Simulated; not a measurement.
Calculated with an electronic-structure code (gas phase, PBE0-D4/def2-TZVP geometries, no zero-point term in ΔE). CBS: MP2 limit from def2 TZ/QZ plus the TZ coupled-cluster correction, frozen cores. This one scheme is used for every species. Functionals use def2-TZVPP. HSE06 is defined as in plane-wave codes. One conformer a species, not always the lowest.

Reaction (substitution at a C–C bond): `CCCCS` + H–F → `CCCF` + CH₃SH

`CCCCS`:

Cartesian coordinates in Å:
```
C 1.096 -1.832 -0.448
C 0.842 -0.529 0.290
C -0.351 0.236 -0.263
C -0.607 1.531 0.482
S -1.972 2.519 -0.182
H 0.230 -2.497 -0.382
H 1.956 -2.364 -0.038
H 1.291 -1.651 -1.509
H 0.680 -0.734 1.355
H 1.734 0.105 0.236
H -1.246 -0.394 -0.209
H -0.197 0.456 -1.324
H 0.263 2.192 0.411
H -0.779 1.348 1.545
H -2.941 1.615 0.035
```

H–F:

```xyz
2

F    -0.438    0.135   -0.036
H     0.438   -0.135    0.036
```

`CCCF`:

Cartesian coordinates in Å:
```
C 1.123 0.341 0.530
C 0.157 0.034 -0.601
C -1.196 -0.419 -0.118
F -1.807 0.584 0.621
H 0.727 1.126 1.177
H 2.088 0.678 0.145
H 1.300 -0.544 1.147
H 0.023 0.915 -1.238
H 0.559 -0.758 -1.243
H -1.113 -1.297 0.533
H -1.860 -0.660 -0.953
```

CH₃SH:

Cartesian coordinates in Å:
```
C -0.160 -0.417 -0.205
S -0.137 0.898 1.033
H -0.400 -0.030 -1.194
H -0.949 -1.106 0.099
H 0.784 -0.959 -0.229
H 0.862 1.614 0.496
```

Task: Is it downhill or uphill in electronic energy at CCSD(T)/CBS, and by how much? (Estimate.)

Result: the program gave: Uphill: ΔE = +0.50 eV.

Task: What do these levels give: HSE06-D4, ωB97M-V, B2PLYP, PBE, BLYP, r2SCAN, r2SCAN0, HSE06, RPA@PBE/def2-TZVPP, CCSD(T)/def2-SVP, SCS-MP2/def2-TZVPP, CCSD(T)/def2-TZVPP? (Best estimate.)

Result: The calculation gave: HSE06-D4 0.40, ωB97M-V 0.36, B2PLYP 0.32, PBE 0.30, BLYP 0.15, r2SCAN 0.31, r2SCAN0 0.35, HSE06 0.34, RPA@PBE/def2-TZVPP 0.39, CCSD(T)/def2-SVP 0.37, SCS-MP2/def2-TZVPP 0.46, CCSD(T)/def2-TZVPP 0.46 eV.

Largest T1 diagnostic among the species: 0.010.

In def2-TZVPP, CCSD(T) changes the Hartree–Fock value by +0.30 eV (the triples alone add +0.03 eV) and MP2 changes it by +0.42 eV. Leaving LDA and LC-ωPBE aside and taking each functional with its dispersion term where it has one, the values, not all of them listed here, spread over 0.17 eV, from BLYP-D4 to PBE-QIDH. LDA lies +0.12 eV from PBE without D4. At CCSD(T), def2-SVP lies −0.13 eV from the extrapolated value and def2-TZVPP −0.04 eV.

Wall-clock times of runs on species here (2 to 15 atoms): BLYP-D4/def2-TZVPP single point (4 runs), 0.15 to 3.1 s each; PBE0-D4/def2-TZVPP single point (4 runs), 0.15 to 4.6 s each; CCSD(T)/def2-SVP single point (4 runs), 0.15 to 12 s each; wB97M-V/def2-TZVPP single point (4 runs), 0.55 to 18 s each; PBE0-D4/def2-TZVP relaxation (4 runs), 0.76 to 26 s each; PBE0-D4/def2-TZVP vibrational analysis (4 runs), 1.2 s to 4.7 min each. They ran on 2 to 4 threads of various Arm Neoverse and Intel Xeon processors (where recorded). Some hosts were shared, so the times are rough. The program was a development build.
